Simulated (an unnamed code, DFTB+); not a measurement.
# Redistribution: C3H7N + C4H10S → C3H6S + C4H11N

Species: C3H7N (allylamine) `C=CCN`, singlet; C4H10S (2-methyl-2-propanethiol) `CC(C)(C)S`, singlet; C3H6S (allyl mercaptan) `C=CCS`, singlet; C4H11N `CC(C)(C)N`, singlet. The partners trade NH2 for SH; both sit on C, so the bond types are kept.

Shapes, held fixed at every level: PBE0-D4/def2-TZVP. Flexible molecules stand in one conformer, not always the lowest. Programs: unnamed code, DFTB+ 25.1. The zero-point and thermal change to 298 K, harmonic and unscaled (PBE0-D4/def2-TZVP), is -0.7 kJ/mol.

| level | kind | ΔH(298 K) (kJ/mol) | less CCSD(T)/CBS estimate |
| --- | --- | --- | --- |
| DFTB1 | semi-empirical | -9.5 | +2.2 |
| HF/def2-SVP | Hartree–Fock | -11.8 | -0.1 |
| BHLYP-D4/def2-TZVPP | global hybrid | -12.4 | -0.7 |
| wB97M-V/def2-TZVPP | range-separated hybrid | -12.7 | -1.0 |
| wB97X-V/def2-TZVPP | range-separated hybrid | -12.5 | -0.8 |
| B2PLYP/def2-TZVPP | double hybrid | -13.1 | -1.4 |
| MP2/def2-SVP | perturbation theory | -10.2 | +1.5 |
| CCSD(T)/CBS estimate | coupled cluster or CI | -11.7 | 0.0 |

The highest level, CCSD(T)/CBS estimate, gives ΔH(298 K) = -11.7 kJ/mol; the levels span -13.1 to -9.5. The column of differences is taken from that level and isn't an error. No measured value is set beside it here. The CBS estimate extrapolates MP2 from def2-TZVPP and def2-QZVPP and adds CCSD(T) − MP2 in the triple-zeta set, cores frozen.

Hardware: 28 of the runs behind this (inputs of 10 to 16 atoms) took 1 to 4 threads of various AMD EPYC and Intel Xeon processors (where recorded). The unnamed code was a development build.
